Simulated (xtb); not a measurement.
**GFN1-xTB (ALPB dmf, hydrogen mass 2 u, md dump 4 fs, md temperature 200 K, md time 0.1 ps) run of C3H4FN (SMILES FC1=CCN1)**

Aim: molecular dynamics of C3H4FN. 

Program for the calculation: xtb 6.7.1.

2 further runs of the same task are left out: 2 set aside as unsound or not needed.

### Step 1. The structure to begin with

The species is C3H4FN (9 atoms), meant as a singlet with charge 0. SMILES: `FC1=CCN1`. All atoms were displaced at random from a relaxed shape. The run starts from this shape.

Bond lengths: F1–C2 1.302 Å, C2–C3 1.323 Å, C3–C4 1.529 Å, C2–N5 1.405 Å, C4–N5 1.495 Å, C3–H6 1.092 Å, C4–H7 1.081 Å, C4–H8 1.091 Å, N5–H9 1.013 Å. Some angles: F1–C2–C3 134.9°, F1–C2–N5 124.9°, C3–C2–N5 100.2°, C2–C3–C4 86.7°, C3–C4–N5 87.7°, C2–N5–C4 85.2°, C2–C3–H6 138.9°, C4–C3–H6 133.6°, C3–C4–H7 115.5°, C3–C4–H8 116.4°.

### Step 2. A short trajectory at GFN1-xTB (ALPB dmf, hydrogen mass 2 u, md dump 4 fs, md temperature 200 K, md time 0.1 ps)

File input.inp:

```
$md
   temp=200
   time=0.1
   step=2
   dump=4
   hmass=2
   shake=0
$end
```

File struc.xyz:

```xyz
9

F      1.08451600     1.32258200     1.58053900
C      0.53172800     0.59997800     0.64859600
C      0.98262900    -0.21014300    -0.29523700
C     -0.48168000    -0.45999200    -0.65759500
N     -0.84877900     0.53711700     0.39351600
H      1.93160700    -0.47856100    -0.76513800
H     -0.85292000    -1.45158200    -0.43800500
H     -0.79712800    -0.13679400    -1.65044300
H     -1.43641900     0.22574500     1.15731000
```

On the command line:

```
$ xtb struc.xyz --md --gfn 1 -I input.inp --alpb dmf > xtb.out 2> xtb.err
```

Standard output:

```text
* xtb version 6.7.1
[...]
      * Solvation model:               ALPB
        Solvent                        dmf
[...]
        Solvent mass                       7.3100E+01 g/mol
[...]
          :  # basis functions                  28          :
[...]
          :  # electrons                        28          :
[...]
          :  Hamiltonian                  GFN1-xTB          :
[...]
          :  net charge                          0          :
          :  unpaired electrons                  0          :
[...]
   *** convergence criteria satisfied after 9 iterations ***
[...]
         ::                     SUMMARY                     ::
         :::::::::::::::::::::::::::::::::::::::::::::::::::::
         :: total energy             -16.784720862453 Eh    ::
         :: w/o Gsasa/hb/shift       -16.779553288822 Eh    ::
         :: gradient norm              0.031767883809 Eh/a0 ::
         :: HOMO-LUMO gap              4.975747050355 eV    ::
         ::.................................................::
         :: SCC energy               -16.947844345421 Eh    ::
         :: -> electrostatic           0.033309672482 Eh    ::
         :: -> Gsolv                  -0.008933349200 Eh    ::
         ::    -> Gelec               -0.003765775568 Eh    ::
         ::    -> Gsasa               -0.010308288546 Eh    ::
         ::    -> Ghb                 -0.002794417341 Eh    ::
         ::    -> Gshift               0.007935132256 Eh    ::
         :: repulsion energy           0.165443552663 Eh    ::
         :: dispersion energy         -0.002320069695 Eh    ::
         :: halogen bond corr.         0.000000000000 Eh    ::
[...]
        14        2.0000           -0.4056967             -11.0396 (HOMO)
        15                         -0.2228413              -6.0638 (LUMO)
[...]
     #   Z sym  total        # sym  WBO       # sym  WBO       # sym  WBO
 ---------------------------------------------------------------------------
     1   9      1.096 --     2      0.943
     2   6      3.845 --     3      1.758     5      1.068     1      0.943
     3   6      3.943 --     2      1.758     4      1.002     6      0.974
     4   6      3.958 --     3      1.002     8      0.975     7      0.974
                             5      0.953
     5   7      3.094 --     2      1.068     4      0.953     9      0.915
     6   1      0.994 --     3      0.974
     7   1      1.005 --     4      0.974
     8   1      1.011 --     4      0.975
     9   1      0.948 --     5      0.915
 ---------------------------------------------------------------------------
[...]
          | TOTAL ENERGY              -16.784720862453 Eh   |
          | GRADIENT NORM               0.031767883809 Eh/α |
          | HOMO-LUMO GAP               4.975747050355 eV   |
           -------------------------------------------------
[...]
```

Standard error:

```text
normal termination of xtb
```

It took 0.22 s on 1 thread of Arm Neoverse V1, shared host.

Step by step:

```csv
step,potential energy change (eV)
0,0.0000
1,0.2048
2,0.2472
3,0.2729
4,0.1566
5,0.1668
6,0.2765
7,0.1952
8,0.2327
9,0.1803
10,0.2438
11,0.2150
12,0.1910
13,0.2486
14,0.1945
15,0.2601
16,0.1122
17,0.2153
18,0.2093
19,0.2692
20,0.1738
21,0.1543
22,0.2302
23,0.1993
24,0.2162
```

### Step 3. Summary of results

At GFN1-xTB (ALPB dmf, hydrogen mass 2 u, md dump 4 fs, md temperature 200 K, md time 0.1 ps):

```
                          quantity         value
potential energy of the last frame  -16.77677 Eh
```
